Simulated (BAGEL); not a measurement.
# MgO (magnesium oxide) at 4 levels

Wanted: a comparison of 4 runs (B3LYP/6-31G*, B3LYP/aug-cc-pVTZ, PBE0/aug-cc-pVTZ, RI-MP2/aug-cc-pVTZ) of MgO (magnesium oxide). 

Program for the calculation: BAGEL 1.2.2.

1 further run of the same task is left out (it didn't finish).

## 1. The molecule

MgO has 2 atoms, charge 0, and is taken as a singlet. SMILES: `[O]=[Mg]`. The coordinates come from a PBE0-D4/def2-TZVP relaxation.

Bond lengths: O1–Mg2 1.733 Å.

## 2. The energy at B3LYP/6-31G(d) (density fitting with qzvpp-jkfit, spherical functions) (run 1)

Input file job.json:

```json
{ "bagel": [

{
  "title": "molecule",
  "basis": "6-31gs.json",
  "df_basis": "qzvpp-jkfit",
  "angstrom": "true",
  "geometry": [
    { "atom": "O", "xyz": [    0.000000,    0.000000,   -0.045320 ] },
    { "atom": "Mg", "xyz": [    0.000000,    0.000000,    1.687290 ] }
  ]
},
{ "title": "ks", "xc_func": "b3lyp" },
{ "title": "print", "file": "orbitals.molden", "orbitals": "true" }

]}
```

The basis set 6-31G* is read from a file made from the Basis Set Exchange's data (not shown).

Run with:

```
BAGEL_NUM_THREADS=1 BAGEL job.json > job.out
```

Output:

```text
* using 1 threads per process

  ===============================================================
  ===============================================================

  *** Geometry ***

  { "atom" : "O", "xyz" : [      0.000000,      0.000000,     -0.085642 ] },
  { "atom" : "Mg", "xyz" : [      0.000000,      0.000000,      3.188516 ] },

  Number of auxiliary basis functions:      189

  Since a DF basis is specified, we compute 2- and 3-index integrals:
    o Being stored without compression. Storage requirement is 0.002 GB

  Number of basis functions:       32
  Number of electrons      :       20

    * METHOD: MOLECULE                             0.02

  *** Kohn-Sham DFT ***

    * Removing 1954 points whose weight is below 1.00e-10
    * Grid points: 27858

  === Nuclear Repulsion ===
    29.3205119584

       - DIIS with orbital gradients will be used.

  === KS iteration (b3lyp / 6-31gs.json) ===
      0       -268.41272116          0.15228466           0.03
      1       -260.62797369          0.13659963           0.02
      2       -269.33001422          0.16408250           0.02
      3       -273.09264626          0.12457256           0.02
      4       -273.41507963          0.11798658           0.02
      5       -273.84115178          0.10831526           0.02
      6       -274.17984310          0.09660753           0.02
      7       -272.16250093          0.19977994           0.02
      8       -275.00738477          0.04889418           0.02
      9       -275.15306755          0.02767042           0.02
     10       -275.21146967          0.00388959           0.02
     11       -275.21010916          0.00621766           0.02
     12       -275.21276160          0.00116585           0.02
     13       -275.21285946          0.00013723           0.02
     14       -275.21286093          0.00002167           0.02
     15       -275.21286097          0.00000039           0.02
     16       -275.21286097          0.00000038           0.02
     17       -275.21286097          0.00000003           0.02
     18       -275.21286097          0.00000000           0.02
    * SCF iteration converged.

    * Permanent dipole moment:
           (    0.000000,     0.000000,    -2.497814) a.u.

    * METHOD: KS                                   0.46

    * METHOD: PRINT                                0.00

  ===============================================================
```

Wall time 0.64 s (1 thread of Arm Neoverse V2, shared host).

## 3. A single-point energy at B3LYP/aug-cc-pVTZ (density fitting with qzvpp-jkfit) (run 2)

Input file job.json:

```json
{ "bagel" : [

{
  "title" : "molecule",
  "basis" : "aug-cc-pvtz.json",
  "df_basis" : "qzvpp-jkfit",
  "angstrom" : true,
  "geometry" : [
    { "atom" : "O", "xyz" : [    0.000000,    0.000000,   -0.045320 ] },
    { "atom" : "Mg", "xyz" : [    0.000000,    0.000000,    1.687290 ] }
  ]
},
{
  "title" : "ks",
  "xc_func" : "b3lyp"
},
{
  "title" : "print",
  "file" : "orbitals.molden",
  "orbitals" : true
}

]}
```

The basis set aug-cc-pVTZ is read from a file made from the Basis Set Exchange's data (not shown).

Run with:

```
BAGEL_NUM_THREADS=1 BAGEL job.json > job.out
```

Output:

```text
* using 1 threads per process

  ===============================================================
  ===============================================================

  *** Geometry ***

  { "atom" : "O", "xyz" : [      0.000000,      0.000000,     -0.085642 ] },
  { "atom" : "Mg", "xyz" : [      0.000000,      0.000000,      3.188516 ] },

  Number of auxiliary basis functions:      189

  Since a DF basis is specified, we compute 2- and 3-index integrals:
    o Being stored without compression. Storage requirement is 0.014 GB

  Number of basis functions:       96
  Number of electrons      :       20

    * METHOD: MOLECULE                             0.05

  *** Kohn-Sham DFT ***

    * Removing 1954 points whose weight is below 1.00e-10
    * Grid points: 27858

  === Nuclear Repulsion ===
    29.3205119584

       - DIIS with orbital gradients will be used.

  === KS iteration (b3lyp / aug-cc-pvtz.json) ===
      0       -259.13630724          0.09978000           0.07
      1       -259.63863008          0.07041155           0.06
      2       -267.32048679          0.08285922           0.06
      3       -273.56170626          0.05187807           0.06
      4       -273.77856581          0.05152162           0.06
      5       -273.77418345          0.05157441           0.05
      6       -273.78077111          0.05204587           0.06
      7       -268.04039935          0.09550083           0.05
      8       -275.20731395          0.00956941           0.06
      9       -275.25895845          0.00803152           0.05
     10       -275.24594078          0.01131457           0.06
     11       -275.24646763          0.01121139           0.05
     12       -275.26193036          0.00748577           0.05
     13       -275.27459200          0.00106731           0.05
     14       -275.27486488          0.00018842           0.06
     15       -275.27487346          0.00004951           0.05
     16       -275.27487401          0.00001251           0.06
     17       -275.27487405          0.00000145           0.05
     18       -275.27487405          0.00000023           0.06
     19       -275.27487405          0.00000005           0.06
     20       -275.27487405          0.00000001           0.06
    * SCF iteration converged.

    * Permanent dipole moment:
           (    0.000000,     0.000000,    -2.930076) a.u.

    * METHOD: KS                                   1.27

    * METHOD: PRINT                                0.01

  ===============================================================
```

It took 1.5 s on 1 thread of Arm Neoverse V2, shared host.

Run 3 isn't shown in full; the table further down has it.

## 4. The energy at RI-MP2/aug-cc-pVTZ (density fitting with qzvpp-jkfit) (run 4)

Input file input.json:

```json
{ "bagel" : [

{
  "title" : "molecule",
  "basis" : "aug-cc-pvtz.json",
  "df_basis" : "qzvpp-jkfit",
  "angstrom" : true,
  "geometry" : [
    { "atom" : "O", "xyz" : [       0.000000,       0.000000,      -0.045320 ] },
    { "atom" : "Mg", "xyz" : [       0.000000,       0.000000,       1.687290 ] }
  ]
},

{ "title" : "hf" },

{ "title" : "mp2", "ncore" : 2 }

]}
```

The basis set aug-cc-pVTZ is read from a file made from the Basis Set Exchange's data (not shown).

Run with:

```
BAGEL_NUM_THREADS=1 BAGEL input.json > input.out
```

Output:

```text
* using 1 threads per process

  ===============================================================
  ===============================================================

  *** Geometry ***

  { "atom" : "O", "xyz" : [      0.000000,      0.000000,     -0.085642 ] },
  { "atom" : "Mg", "xyz" : [      0.000000,      0.000000,      3.188516 ] },

  Number of auxiliary basis functions:      189

  Since a DF basis is specified, we compute 2- and 3-index integrals:
    o Being stored without compression. Storage requirement is 0.014 GB

  Number of basis functions:       96
  Number of electrons      :       20

    * METHOD: MOLECULE                             0.05

  *** RHF ***

  === Nuclear Repulsion ===
    29.3205119584

      * DIIS with orbital gradients will be used.

  === RHF iteration (aug-cc-pvtz.json) ===
      0       -273.90639169          0.03410028           0.01
      1       -268.12939577          0.11350299           0.01
      2       -274.36297886          0.00475759           0.01
      3       -274.37324549          0.00322735           0.01
      4       -274.37770866          0.00076452           0.01
      5       -274.37867098          0.00093422           0.01
      6       -274.37966559          0.00045145           0.01
      7       -274.37994217          0.00006054           0.01
      8       -274.37994404          0.00004460           0.01
      9       -274.37994472          0.00000441           0.01
     10       -274.37994473          0.00000085           0.01
     11       -274.37994473          0.00000021           0.01
     12       -274.37994473          0.00000004           0.01
     13       -274.37994473          0.00000001           0.01
     14       -274.37994473          0.00000000           0.01
    * SCF iteration converged.

    * Permanent dipole moment:
           (    0.000000,     0.000000,    -3.561256) a.u.

    * METHOD: HF                                   0.22

  *** RHF ***

  === Nuclear Repulsion ===
    29.3205119584

      * DIIS with orbital gradients will be used.

  === RHF iteration (aug-cc-pvtz.json) ===
      0       -274.37994473          0.00000000           0.01
    * SCF iteration converged.

    * Permanent dipole moment:
           (    0.000000,     0.000000,    -3.561256) a.u.

  === DF-MP2 calculation ===

    * freezing 2 orbitals
    * 3-index integral transformation done
    * assembly done

      MP2 correlation energy:   -0.3592835429      0.01

      MP2 total energy:       -274.7392282763

    * METHOD: MP2                                  0.04

  ===============================================================
```

It took 0.46 s on 1 thread of Arm Neoverse V2, shared host.

## 5. Overview of the runs

```csv
run,level,frozen core orbitals,energy (Eh),dipole moment (D),HOMO energy (eV),LUMO energy (eV),wall time
1,"B3LYP/6-31G* (density fitting with qzvpp-jkfit, spherical functions)",–,-275.212861,6.35,-5.83,-3.75,0.64 s
2,B3LYP/aug-cc-pVTZ (density fitting with qzvpp-jkfit),–,-275.274874,7.45,-5.99,-3.87,1.5 s
3,PBE0/aug-cc-pVTZ (density fitting with qzvpp-jkfit),–,-275.058603,7.67,-6.12,-3.61,1.4 s
4,RI-MP2/aug-cc-pVTZ (density fitting with qzvpp-jkfit),2,-274.739228,–,–,–,0.46 s
```

## 6. Results

| quantity | value |
| --- | --- |
| run 4: total energy | -274.73923 Eh |
| run 4: correlation energy (2 core orbitals frozen) | -359.3 mEh |

In words: Over runs 1, 2, 3 the dipole moment (its size) runs from 6.35 D (B3LYP/6-31G*) to 7.67 D (PBE0/aug-cc-pVTZ). The two ends differ in method and basis. Over runs 1, 2, 3 the HOMO–LUMO gap runs from 2.08 eV (B3LYP/6-31G*) to 2.51 eV (PBE0/aug-cc-pVTZ). Totals of different functionals can't be ranked against each other. All runs together took 4 s, the longest 1.5 s.
